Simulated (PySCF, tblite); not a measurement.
# C₄H₄S: protonation, NMR shifts, electronic excitations, part 2 of 4

tblite 0.8.0 and PySCF 2.14.0. Atoms count from 0. Earlier steps stand in the parts before.

### 12 Single point (C₄H₄S): wB97X-D3(BJ)/def2-TZVP in dichloromethane

Geometry: PBE0-D3(BJ)/def2-SVP.

What the job is given:

```
{"job": {"kind": "sp", "xc": "wB97X", "basis": "def2-TZVP", "d3": "d3bj", "grid": 2, "solvent": "dichloromethane"}, "charge": 0, "multiplicity": 1}
C      0.532317    -0.842107     0.083869
C     -0.850618    -0.503331     0.119830
C     -1.065115     0.837918    -0.061238
S      0.409623     1.689825    -0.276645
C      1.332847     0.250571    -0.123364
H      0.919405    -1.854627     0.206119
H     -1.655072    -1.223880     0.273577
H     -2.014466     1.371709    -0.079670
H      2.419151     0.285538    -0.195838
```

The log of the run:

```text
final grid: 78072 points
cycle   1  E = -553.1686552675  dE = -3.048e-04  |g| = 1.094e-02  |ddm| = 1.487e-01
cycle   2  E = -553.1686886329  dE = -3.337e-05  |g| = 7.419e-03  |ddm| = 3.650e-02
cycle   3  E = -553.1687024663  dE = -1.383e-05  |g| = 1.387e-03  |ddm| = 7.170e-03
cycle   4  E = -553.1687037802  dE = -1.314e-06  |g| = 7.501e-04  |ddm| = 7.229e-03
cycle   5  E = -553.1687039373  dE = -1.571e-07  |g| = 1.004e-04  |ddm| = 1.330e-03
cycle   6  E = -553.1687039468  dE = -9.526e-09  |g| = 5.760e-05  |ddm| = 3.990e-04
converged SCF energy = -553.1687039468
```

Wall time 13 s (1 thread of Arm Neoverse N1, shared host); peak memory 0.72 GiB.

### 13 Single point (C₄H₅S+, C1=CC[S+]=C1): wB97X-D3(BJ)/def2-TZVP in dichloromethane

Geometry: PBE0-D3(BJ)/def2-SVP.

What the job is given:

```
{"job": {"kind": "sp", "xc": "wB97X", "basis": "def2-TZVP", "d3": "d3bj", "grid": 2, "solvent": "dichloromethane"}, "charge": 1, "multiplicity": 1}
C      0.521050    -0.878391     0.011389
C     -0.770873    -0.510621     0.258762
C     -1.001570     0.940353     0.228262
S      0.581397     1.725712    -0.140137
C      1.346534     0.249698    -0.219736
H      0.896898    -1.902638    -0.011048
H     -1.588447    -1.208121     0.465123
H     -1.741125     1.241048    -0.540402
H      2.419633     0.208832    -0.438867
H     -1.385405     1.334759     1.190154
```

The log of the run:

```text
final grid: 83440 points
cycle   1  E = -553.5720665321  dE = -2.320e-04  |g| = 9.227e-03  |ddm| = 1.324e-01
cycle   2  E = -553.5720868976  dE = -2.037e-05  |g| = 6.617e-03  |ddm| = 3.533e-02
cycle   3  E = -553.5720980125  dE = -1.111e-05  |g| = 1.440e-03  |ddm| = 6.967e-03
cycle   4  E = -553.5720992890  dE = -1.276e-06  |g| = 3.883e-04  |ddm| = 7.315e-03
cycle   5  E = -553.5720994082  dE = -1.192e-07  |g| = 2.493e-04  |ddm| = 1.187e-03
cycle   6  E = -553.5720994450  dE = -3.681e-08  |g| = 8.161e-05  |ddm| = 4.432e-04
cycle   7  E = -553.5720994552  dE = -1.022e-08  |g| = 3.478e-05  |ddm| = 2.838e-04
cycle   8  E = -553.5720994560  dE = -8.354e-10  |g| = 1.431e-05  |ddm| = 6.426e-05
converged SCF energy = -553.5720994560
```

Run time: 17 s. Hardware: 1 thread of Arm Neoverse N1, shared host; peak memory 0.75 GiB.

### 14 Optimising the geometry with GFN2-xTB

This step treats C4H5S+, `C1=C[S+]=CC1`.

What the job is given:

```
{"job": {"kind": "relax", "xc": "GFN2-xTB", "basis": "xTB"}, "charge": 1, "multiplicity": 1}
C      0.548600    -0.848200     0.078600
C     -0.861300    -0.494700     0.096800
C     -1.047700     0.830300    -0.058000
S      0.407100     1.704400    -0.297200
C      1.329600     0.246700    -0.112000
H      0.908400    -1.856400     0.197300
H     -1.654600    -1.218100     0.262600
H     -2.003000     1.380700    -0.074600
H      2.428200     0.278700    -0.197100
H      0.245000    -1.058400    -0.911200
```

The log of the run:

```text
step      E/eV     max force
  0    -376.27168    4.118
  1    -376.57658    1.692
  2    -376.72153    1.521
  3    -376.88946    1.221
  4    -376.97984    1.282
  5    -377.04128    0.897
  6    -377.10430    0.694
  7    -377.14832    0.821
  8    -377.19600    0.560
  9    -377.22780    0.472
 10    -377.25333    0.469
 11    -377.27452    0.359
 12    -377.29235    0.398
 13    -377.30682    0.384
 14    -377.31850    0.371
 15    -377.32849    0.259
 16    -377.33733    0.248
 17    -377.34657    0.292
 18    -377.35741    0.397
 19    -377.36797    0.386
 20    -377.37384    0.203
 21    -377.37712    0.153
 22    -377.37877    0.133
 23    -377.38003    0.113
 24    -377.38122    0.102
 25    -377.38237    0.097
 26    -377.38336    0.080
 27    -377.38409    0.070
 28    -377.38458    0.052
 29    -377.38491    0.049
 30    -377.38507    0.027
 31    -377.38512    0.017
 32    -377.38514    0.014
 33    -377.38516    0.011
 34    -377.38517    0.011
 35    -377.38518    0.007
```

Step by step: (not every step is listed)

```csv
step,energy from step 0 (eV),largest force (eV/Å)
0,0.0000,4.1185
1,-0.3049,1.6920
2,-0.4498,1.5210
3,-0.6178,1.2213
4,-0.7082,1.2824
5,-0.7696,0.8973
6,-0.8326,0.6940
7,-0.8766,0.8214
8,-0.9243,0.5604
10,-0.9817,0.4694
12,-1.0207,0.3976
14,-1.0468,0.3712
16,-1.0657,0.2485
18,-1.0857,0.3971
20,-1.1022,0.2029
22,-1.1071,0.1330
24,-1.1095,0.1016
26,-1.1117,0.0802
28,-1.1129,0.0523
30,-1.1134,0.0274
31,-1.1134,0.0169
32,-1.1135,0.0136
33,-1.1135,0.0114
34,-1.1135,0.0109
35,-1.1135,0.0073
```

Distances of close pairs at the start and the end, largest changes first:

```
 bond  before (Å)  after (Å)  change (Å)
C0–C4       1.358      1.461      +0.103
S3–C4       1.735      1.646      -0.089
C0–H9       1.056      1.099      +0.043
C2–S3       1.714      1.752      +0.038
C2–H7       1.103      1.074      -0.029
C4–H8       1.102      1.077      -0.025
C0–C1       1.454      1.477      +0.023
C0–H5       1.077      1.099      +0.022
```

The final coordinates are the input of the step that follows.

### 15 Harmonic vibrations with GFN2-xTB

What the job is given:

```
{"job": {"kind": "ir", "xc": "GFN2-xTB", "basis": "xTB"}, "charge": 1, "multiplicity": 1}
C      0.476989    -0.898768    -0.182425
C     -0.923945    -0.468617    -0.000055
C     -1.074481     0.857252     0.063688
S      0.449083     1.708506    -0.089230
C      1.299755     0.307085    -0.239372
H      0.809695    -1.571707     0.620780
H     -1.731385    -1.176678     0.072226
H     -1.980027     1.419914     0.192323
H      2.369340     0.300548    -0.367210
H      0.605219    -1.512296    -1.085646
```

The log of the run:

```text
mode    cm-1     km/mol
  1     299.8     29.33
  2     407.8      1.76
  3     576.2      6.98
  4     688.2     61.49
  5     708.3      8.99
  6     744.6      1.82
  7     798.3      0.11
  8     839.3      6.56
  9     864.2      0.35
 10     936.0     21.08
 11     975.0      0.00
 12     991.6     24.56
 13    1035.6     17.76
 14    1065.8      2.34
 15    1171.7     33.30
 16    1240.4    116.62
 17    1264.4     10.04
 18    1290.2     85.45
 19    1565.4     11.40
 20    2874.6     38.56
 21    2924.5     63.26
 22    3114.3     36.38
 23    3126.8     14.42
 24    3155.6     19.31
ZPE 195.343  H(298)-E 209.656  G(298)-E 122.923 kJ/mol  S 290.90 J/(mol K)
```

The strongest bands and the atoms that carry them (share of the mass-weighted mode):

```csv
cm⁻¹,km/mol,atoms
300,29.3,"H9 27 %, H5 27 %, C4 23 %"
688,61.5,"C0 25 %, H8 19 %, H6 17 %, H9 12 %"
1172,33.3,"H6 21 %, C4 18 %, H8 14 %, H7 12 %"
1240,116.6,"C4 28 %, C0 25 %, H6 13 %"
1290,85.5,"H5 36 %, H9 36 %, C4 14 %, C0 12 %"
2875,38.6,"H5 46 %, H9 46 %"
2924,63.3,"H9 48 %, H5 47 %"
3114,36.4,H8 91 %
```

### 16 Optimising the geometry at PBE0-D3(BJ)/def2-SVP

This step treats C₄H₅S+, `C1=C[S+]=CC1`.

The job, as its differences from that of step 15:

```diff
@@ -1,2 +1,2 @@
-{"job": {"kind": "ir", "xc": "GFN2-xTB", "basis": "xTB"}, "charge": 1, "multiplicity": 1}
+{"job": {"xc": "PBE0", "basis": "def2-SVP", "d3": "d3bj", "grid": 1, "kind": "geom"}, "charge": 1, "multiplicity": 1}
 C      0.476989    -0.898768    -0.182425
```

The log of the run:

```text
step   0  E = -552.75951733  max force = 0.013217
step   1  E = -552.76092001  max force = 0.002502
step   2  E = -552.76094001  max force = 0.000251
step   3  E = -552.76094100  max force = 0.000116
optimisation converged
```

It took 22 s on 1 thread of Arm Neoverse N1, shared host.

Step by step:

| step | energy from step 0 (eV) | largest force component (eV/Å) |
| --- | --- | --- |
| 0 | 0.0000 | 0.6796 |
| 1 | -0.0382 | 0.1287 |
| 2 | -0.0387 | 0.0129 |
| 3 | -0.0387 | 0.0060 |

Close pairs (by a distance rule), those that changed most:

```csv
bond,before (Å),after (Å),change (Å)
C4–H8,1.077,1.095,+0.018
C2–H7,1.074,1.092,+0.018
C1–H6,1.076,1.092,+0.016
C0–H5,1.099,1.113,+0.013
C0–H9,1.099,1.112,+0.013
C1–C2,1.336,1.345,+0.009
S3–C4,1.646,1.640,-0.006
C2–S3,1.752,1.758,+0.006
```

The end geometry stands in the next job.

```
                         at the end point                value
  point group (found at 0.08 Å tolerance)                   Cs
rotational constants (GHz, main isotopes)  7.590, 5.135, 3.120
```

### 17 Harmonic vibrations (C₄H₅S+, C1=C[S+]=CC1): PBE0-D3(BJ)/def2-SVP

What the job is given:

```
{"job": {"xc": "PBE0", "basis": "def2-SVP", "d3": "d3bj", "grid": 2, "kind": "hessian"}, "charge": 1, "multiplicity": 1}
C      0.472797    -0.897950    -0.192030
C     -0.932624    -0.478526     0.007734
C     -1.088805     0.855529     0.084110
S      0.447902     1.692818    -0.081280
C      1.306504     0.305789    -0.251914
H      0.842607    -1.574903     0.609710
H     -1.757929    -1.190122     0.085044
H     -1.999255     1.440673     0.225921
H      2.392342     0.325200    -0.391747
H      0.620721    -1.509425    -1.109373
```

The log of the run:

```text
coarse grid: 9072 points
cycle   1  E = -552.6814557536  dE =  1.048e+00  |g| = 2.534e-01  |ddm| = 3.393e+00
cycle   2  E = -552.6609634112  dE =  2.049e-02  |g| = 3.716e-01  |ddm| = 7.787e-01
cycle   3  E = -552.7001084997  dE = -3.915e-02  |g| = 7.242e-02  |ddm| = 4.639e-01
cycle   4  E = -552.7011855449  dE = -1.077e-03  |g| = 3.672e-02  |ddm| = 1.071e-01
cycle   5  E = -552.7015561966  dE = -3.707e-04  |g| = 1.268e-02  |ddm| = 5.907e-02
cycle   6  E = -552.7016002485  dE = -4.405e-05  |g| = 2.720e-03  |ddm| = 1.350e-02
cycle   7  E = -552.7016021517  dE = -1.903e-06  |g| = 9.567e-04  |ddm| = 3.655e-03
final grid: 83440 points
cycle   8  E = -552.7609344942  dE = -9.041e-06  |g| = 8.792e-03  |ddm| = 2.637e-02
cycle   9  E = -552.7609016158  dE =  3.288e-05  |g| = 1.379e-02  |ddm| = 2.349e-02
cycle  10  E = -552.7609547080  dE = -5.309e-05  |g| = 2.075e-03  |ddm| = 1.613e-02
cycle  11  E = -552.7609559738  dE = -1.266e-06  |g| = 2.163e-04  |ddm| = 2.364e-03
cycle  12  E = -552.7609559874  dE = -1.357e-08  |g| = 5.120e-05  |ddm| = 3.576e-04
cycle  13  E = -552.7609559879  dE = -5.352e-10  |g| = 2.444e-05  |ddm| = 6.900e-05
cycle  14  E = -552.7609559881  dE = -1.446e-10  |g| = 8.717e-06  |ddm| = 3.464e-05
cycle  15  E = -552.7609559881  dE = -1.887e-11  |g| = 1.530e-06  |ddm| = 1.025e-05
converged SCF energy = -552.7609559881

mode    cm-1
  1     273.1
  2     432.9
  3     601.7
  4     674.1
  5     738.6
  6     760.5
  7     830.7
  8     884.9
  9     946.7
 10     959.5
 11     969.6
 12    1026.9
 13    1091.4
 14    1103.8
 15    1241.5
 16    1273.9
 17    1353.8
 18    1355.8
 19    1615.6
 20    3013.8
 21    3041.4
 22    3244.5
 23    3248.4
 24    3274.9
ZPE 203.113  H(298)-E 217.211  G(298)-E 130.689 kJ/mol  S 290.19 J/(mol K)
```

It took 3.5 min on 1 thread of Arm Neoverse N1, shared host; peak memory 1.5 GiB.

Zero-point energy 203.11 kJ/mol (xTB gave 195.34).

### 18 Single point (C₄H₅S+, C1=C[S+]=CC1): wB97X-D3(BJ)/def2-TZVP

Geometry: PBE0-D3(BJ)/def2-SVP.

The job, as its differences from that of step 17:

```diff
@@ -1,2 +1,2 @@
-{"job": {"xc": "PBE0", "basis": "def2-SVP", "d3": "d3bj", "grid": 2, "kind": "hessian"}, "charge": 1, "multiplicity": 1}
+{"job": {"kind": "sp", "xc": "wB97X", "basis": "def2-TZVP", "d3": "d3bj", "grid": 2}, "charge": 1, "multiplicity": 1}
 C      0.472797    -0.897950    -0.192030
```

The log of the run:

```text
coarse grid: 9072 points
cycle   1  E = -553.4307181468  dE =  1.373e+00  |g| = 3.911e-01  |ddm| = 2.495e+00
cycle   2  E = -553.4552588738  dE = -2.454e-02  |g| = 3.561e-01  |ddm| = 6.151e-01
cycle   3  E = -553.4840912614  dE = -2.883e-02  |g| = 6.095e-02  |ddm| = 2.417e-01
cycle   4  E = -553.4850290704  dE = -9.378e-04  |g| = 2.865e-02  |ddm| = 1.036e-01
cycle   5  E = -553.4852378900  dE = -2.088e-04  |g| = 7.761e-03  |ddm| = 4.167e-02
cycle   6  E = -553.4852579247  dE = -2.003e-05  |g| = 2.988e-03  |ddm| = 1.221e-02
cycle   7  E = -553.4852626898  dE = -4.765e-06  |g| = 1.238e-03  |ddm| = 5.826e-03
final grid: 83440 points
cycle   8  E = -553.4762834328  dE = -3.462e-05  |g| = 3.194e-03  |ddm| = 2.870e-02
cycle   9  E = -553.4762841048  dE = -6.720e-07  |g| = 3.054e-03  |ddm| = 4.203e-03
cycle  10  E = -553.4762860972  dE = -1.992e-06  |g| = 3.171e-04  |ddm| = 2.043e-03
cycle  11  E = -553.4762861375  dE = -4.029e-08  |g| = 2.553e-04  |ddm| = 5.640e-04
cycle  12  E = -553.4762861589  dE = -2.138e-08  |g| = 6.256e-05  |ddm| = 2.401e-04
cycle  13  E = -553.4762861623  dE = -3.399e-09  |g| = 2.655e-05  |ddm| = 1.530e-04
converged SCF energy = -553.4762861623
```

It took 17 s on 1 thread of Arm Neoverse N1, shared host; peak memory 0.64 GiB.

### 19 Single point (C₄H₅S+, C1=C[S+]=CC1): wB97X-D3(BJ)/def2-TZVP in dichloromethane

Geometry: PBE0-D3(BJ)/def2-SVP.

The job, as its differences from that of step 18:

```diff
@@ -1,2 +1,2 @@
-{"job": {"kind": "sp", "xc": "wB97X", "basis": "def2-TZVP", "d3": "d3bj", "grid": 2}, "charge": 1, "multiplicity": 1}
+{"job": {"kind": "sp", "xc": "wB97X", "basis": "def2-TZVP", "d3": "d3bj", "grid": 2, "solvent": "dichloromethane"}, "charge": 1, "multiplicity": 1}
 C      0.472797    -0.897950    -0.192030
```

The log of the run:

```text
final grid: 83440 points
cycle   1  E = -553.5590390840  dE = -2.933e-04  |g| = 1.438e-02  |ddm| = 1.312e-01
cycle   2  E = -553.5590633759  dE = -2.429e-05  |g| = 1.261e-02  |ddm| = 3.664e-02
cycle   3  E = -553.5591058277  dE = -4.245e-05  |g| = 2.093e-03  |ddm| = 9.956e-03
cycle   4  E = -553.5591088593  dE = -3.032e-06  |g| = 7.954e-04  |ddm| = 7.885e-03
cycle   5  E = -553.5591092468  dE = -3.875e-07  |g| = 3.488e-04  |ddm| = 1.518e-03
cycle   6  E = -553.5591093679  dE = -1.211e-07  |g| = 1.444e-04  |ddm| = 8.476e-04
cycle   7  E = -553.5591093856  dE = -1.773e-08  |g| = 4.733e-05  |ddm| = 3.839e-04
cycle   8  E = -553.5591093868  dE = -1.216e-09  |g| = 1.283e-05  |ddm| = 8.283e-05
converged SCF energy = -553.5591093868
```

It took 17 s on 1 thread of Arm Neoverse N1, shared host; peak memory 0.74 GiB.

### 20 Optimising the geometry with GFN2-xTB

This step treats C4H5S+, `c1cc[sH+]c1`.

What the job is given:

```
{"job": {"kind": "relax", "xc": "GFN2-xTB", "basis": "xTB"}, "charge": 1, "multiplicity": 1}
C      0.548600    -0.848200     0.078600
C     -0.861300    -0.494700     0.096800
C     -1.047700     0.830300    -0.058000
S      0.407100     1.704400    -0.297200
C      1.329600     0.246700    -0.112000
H      0.908400    -1.856400     0.197300
H     -1.654600    -1.218100     0.262600
H     -2.003000     1.380700    -0.074600
H      2.428200     0.278700    -0.197100
H      0.856900     2.981100    -0.418000
```

The log of the run:

```text
step      E/eV     max force
  0    -375.18769    2.947
  1    -375.33197    0.998
  2    -375.38097    0.874
  3    -375.45447    1.228
  4    -375.54338    1.797
  5    -375.60843    2.204
  6    -375.77648    1.720
  7    -375.96140    1.204
  8    -376.12842    0.811
  9    -376.18456    0.889
 10    -376.31763    0.663
 11    -376.35836    0.614
 12    -376.40504    0.614
 13    -376.45807    0.675
 14    -376.52493    0.861
 15    -376.55706    0.508
 16    -376.57391    0.327
 17    -376.58591    0.289
 18    -376.59785    0.414
 19    -376.61973    0.505
 20    -376.63456    0.374
 21    -376.64358    0.324
 22    -376.64925    0.206
 23    -376.65448    0.287
 24    -376.65790    0.202
 25    -376.65968    0.153
 26    -376.66067    0.111
 27    -376.66136    0.088
 28    -376.66187    0.067
 29    -376.66210    0.041
 30    -376.66218    0.028
 31    -376.66222    0.022
 32    -376.66224    0.016
 33    -376.66225    0.007
```

The steps of the relaxation: (not every step is listed)

```
step  energy from step 0 (eV)  largest force (eV/Å)
   0                   0.0000                2.9465
   1                  -0.1443                0.9977
   2                  -0.1933                0.8740
   3                  -0.2668                1.2278
   4                  -0.3557                1.7969
   5                  -0.4207                2.2044
   6                  -0.5888                1.7199
   7                  -0.7737                1.2040
   8                  -0.9407                0.8111
  10                  -1.1299                0.6632
  12                  -1.2174                0.6137
  14                  -1.3372                0.8610
  16                  -1.3862                0.3275
  18                  -1.4102                0.4139
  20                  -1.4469                0.3744
  22                  -1.4616                0.2058
  24                  -1.4702                0.2022
  26                  -1.4730                0.1111
  28                  -1.4742                0.0666
  29                  -1.4744                0.0408
  30                  -1.4745                0.0282
  31                  -1.4745                0.0216
  32                  -1.4746                0.0158
  33                  -1.4746                0.0071
```

Close pairs (by a distance rule), those that changed most:

```
 bond  before (Å)  after (Å)  change (Å)
C2–S3       1.714      1.792      +0.078
S3–C4       1.735      1.793      +0.058
C2–H7       1.103      1.073      -0.030
C4–H8       1.102      1.073      -0.029
C0–C4       1.358      1.335      -0.023
C1–C2       1.347      1.335      -0.012
C1–H6       1.086      1.077      -0.009
C0–C1       1.454      1.448      -0.006
```

The final coordinates are the input of the step that follows.

### 21 Infrared spectrum with GFN2-xTB

What the job is given:

```
{"job": {"kind": "ir", "xc": "GFN2-xTB", "basis": "xTB"}, "charge": 1, "multiplicity": 1}
C      0.579212    -0.731011     0.116047
C     -0.822855    -0.371241     0.153828
C     -1.072304     0.880124    -0.238680
S      0.431156     1.698987    -0.769482
C      1.380154     0.251741    -0.302406
H      0.929759    -1.704184     0.417198
H     -1.582526    -1.058992     0.486053
H     -2.006761     1.399745    -0.327360
H      2.443704     0.257613    -0.444080
H      0.632547     2.381950     0.387196
```

The log of the run:

```text
mode    cm-1     km/mol
  1     317.0      7.79
  2     462.5      6.16
  3     542.9      1.96
  4     633.1      0.18
  5     671.0     16.08
  6     694.6     12.49
  7     733.5      8.01
  8     781.8      1.00
  9     794.4     88.48
 10     810.6      0.02
 11     869.2     13.00
 12     896.4      0.00
 13    1011.6      0.52
 14    1056.6      4.85
 15    1060.1      0.13
 16    1154.1     15.29
 17    1256.1      0.88
 18    1525.6      5.62
 19    1599.4      0.05
 20    2229.9     35.28
 21    3115.3      2.12
 22    3121.7     37.58
 23    3156.6     48.81
 24    3159.3      2.63
ZPE 189.329  H(298)-E 204.021  G(298)-E 116.815 kJ/mol  S 292.49 J/(mol K)
```

Which atoms move in the most intense modes:

| cm⁻¹ | km/mol | atoms |
| --- | --- | --- |
| 671 | 16.1 | H9 54 %, H8 16 %, H7 16 % |
| 695 | 12.5 | H9 51 %, H7 13 %, H8 12 % |
| 794 | 88.5 | H9 27 %, H8 22 %, H7 21 %, C4 11 % |
| 869 | 13.0 | H6 35 %, H5 35 % |
| 1154 | 15.3 | H5 32 %, H6 32 % |
| 2230 | 35.3 | H9 97 % |
| 3122 | 37.6 | H6 48 %, H5 39 % |
| 3157 | 48.8 | H8 55 %, H7 34 % |

### 22 Geometry optimisation at PBE0-D3(BJ)/def2-SVP

This step treats C₄H₅S+, `c1cc[sH+]c1`.

The job, as its differences from that of step 21:

```diff
@@ -1,2 +1,2 @@
-{"job": {"kind": "ir", "xc": "GFN2-xTB", "basis": "xTB"}, "charge": 1, "multiplicity": 1}
+{"job": {"xc": "PBE0", "basis": "def2-SVP", "d3": "d3bj", "grid": 1, "kind": "geom"}, "charge": 1, "multiplicity": 1}
 C      0.579212    -0.731011     0.116047
```

The log of the run:

```text
step   0  E = -552.73443480  max force = 0.017308
step   1  E = -552.73711691  max force = 0.003279
step   2  E = -552.73717742  max force = 0.000610
step   3  E = -552.73717959  max force = 0.000134
optimisation converged
```

Run time: 22 s. Hardware: 1 thread of Arm Neoverse N1, shared host.

Step by step:

```csv
step,energy from step 0 (eV),largest force component (eV/Å)
0,0.0000,0.8900
1,-0.0730,0.1686
2,-0.0746,0.0314
3,-0.0747,0.0069
```

Distances of close pairs at the start and the end, largest changes first:

```
 bond  before (Å)  after (Å)  change (Å)
S3–C4       1.793      1.772      -0.021
C2–S3       1.792      1.772      -0.021
C2–H7       1.073      1.091      +0.018
C4–H8       1.073      1.091      +0.018
C1–H6       1.077      1.093      +0.015
C0–H5       1.077      1.093      +0.015
C1–C2       1.335      1.346      +0.011
C0–C4       1.335      1.346      +0.011
```

The final coordinates are the input of the step that follows.

| at the end point | value |
| --- | --- |
| point group (found at 0.08 Å tolerance) | Cs |
| rotational constants (GHz, main isotopes) | 7.391, 5.221, 3.122 |

(Continued in part 3 of 4.)
